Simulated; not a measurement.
Input for the program: R-B2PLYP/def2-TZVPPD on HF (SMILES F). Files ending in .json are basis or fitting sets from the Basis Set Exchange.

Input:
```yaml
crystal:
  periodic: [false, false, false]
  atoms:
    - {symbol: F, position_ang: [-0.00194010, -0.04565024, 0.24123662]}
    - {symbol: H, position_ang: [-0.53058077, -0.70195368, -0.14684528]}
basis:
  gaussian:
    orbitals: def2-TZVPPD.json
hamiltonian:
  xc: {name: B2PLYP}
magnetization: {spin_polarized: false}
correlation: {electrons: outside_noble_gas}
scf: {lower_state_search: off}
```

The log:

```
WARN dft: RAYON_NUM_THREADS=2 ignored (pool sized by the plan → 2); use --threads N
Functional definition: B2PLYP
these checks for a lower state are left out or cut short: stability, starts, cluster_reference, orbital_swaps, neighbouring_geometries, increment
integrals: 0.01 GiB planned
352 factors; integrals over basis functions are off by at most 1.2e-3 eV
mean field: 0.09 GiB planned
mean field evaluation 1: about -2729.5431 eV, gradient 2.9e1 eV
mean field evaluation 2: about -2729.5433 eV, gradient 2.9e1 eV
mean field evaluation 4: about -2730.7655 eV, gradient 7.0e-1 eV
mean field evaluation 8: about -2730.7667 eV, gradient 3.9e-3 eV
mean field -2730.76665205 eV, -100.3538234828 hartree, gradient 3.3e-6 eV, S^2 0.000000; 0 other end points of the search recorded, 0 dependent functions left out
1 core orbitals not correlated
reference -2730.76675796 eV, -100.3538273747 hartree; 4, 4 occupied and 52, 52 virtual orbitals, 352 factors
second order -8.72686546 eV of doubles, -0.00000000 eV of singles
Total energy: -2733.12301163 eV, -100.4404181001 hartree
Checks for a lower state left out: stability, starts, cluster_reference, orbital_swaps, neighbouring_geometries, increment
```

The calculation finished and met its thresholds.

Cost: about 0.18 core-seconds (a rough figure).
